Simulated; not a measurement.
The same path of BFH2O (5 atoms, charge 0, multiplicity 1) was run twice with different band settings. Lost on the way: B1–O2, B1–H4. Made: O2–H4.

All numbers below come from an electronic-structure code, RKS PBE-D4/def2-SVP.

Relaxed end points:

```xyz
5
Properties=species:S:1:pos:R:3
B 0.385 -0.015 0.084
O 0.578 -0.119 1.419
H -0.263 -0.210 1.907
H 1.341 0.104 -0.651
F -0.857 -0.042 -0.427
```

```xyz
5
Properties=species:S:1:pos:R:3
B -0.251 -0.487 -0.791
O 0.763 0.380 1.320
H 0.517 -0.421 1.825
H 1.482 0.038 0.751
F -1.326 0.208 -0.774
```

Common settings: movable images 5; climbing image yes; spring 5.0 eV/Å²; optimiser quadratic models (default); force threshold 0.03 eV/Å; iteration limit 60; end points relaxed.

| run | start path |
| --- | --- |
| 1 | through a guess of the saddle point |
| 2 | straight line |

Task: What does each run give, and how far can it be trusted?

Result: Run 1: converged after 30 iterations, highest image 4.429 eV above the first end. Neighbouring images differ by up to 2.0 eV, so the band resolves the path poorly. A vibrational analysis at the climbing image gives one clearly imaginary mode, 1212i cm⁻¹: a first-order saddle point.
Run 2: converged after 19 iterations, highest image 4.429 eV above the first end. Neighbouring images differ by up to 2.0 eV, so the band resolves the path poorly. Another band between the same ends (5 images) ends at a top of the same energy, where a vibrational analysis finds 1 clearly imaginary mode.
The orbitals stay closed-shell, which can raise the energy where a bond breaks towards radicals; this wasn't checked here.

Wall times: PBE-D4/def2-SVP relaxation (2 runs, 5 atoms), 5.9 to 8.1 s each; PBE-D4/def2-SVP vibrational analysis, 15 s; PBE-D4/def2-SVP path search (2 runs, 5 atoms), 65 to 99 s each. They ran on one thread of AMD EPYC 7R43 (Zen 3). Launch command: `dft run input.yaml --threads 1 --pin off --max-ram 2048MiB --backend cpu --events-out ev --progress --plain --runs-dir out`. This isn't a like-for-like benchmark. The hosts were shared, so the times are rough. The program was a development build.
